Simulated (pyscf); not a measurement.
Single points on ωB97X-D3(BJ)/def2-SVP structures (PySCF, gas phase).

Question: F–CH(F)–O–Si(F)(F)–F + H atom (H•) -> •O–Si(F)(F)–F + F–CH₂–F
Surface: doublet. Broken: C–O. Formed: C–H. Give ΔE‡ and ΔE from ωB97M-D3(BJ)/def2-TZVP, relative to the separated reactants.

Answer: ΔE‡ = 55.7 kcal/mol, ΔE = +9.7 kcal/mol. Zero-point energy shifts the barrier by +1.0 kcal/mol. It is a substitution at C, with an imaginary mode of 1350i cm⁻¹. This saddle turned up in a search for another step; its sides and bond changes are read from the two ends of the descent. The same reactants have a lower exit, to F–CH•–O–Si(F)(F)–F + HF (barrier +36.1 kcal/mol at ωB97M-D3(BJ)/def2-TZVP, against +55.7 kcal/mol here). This is the saddle that the search found; another between the same sides may lie lower. The angle at the attacked C is 157°.
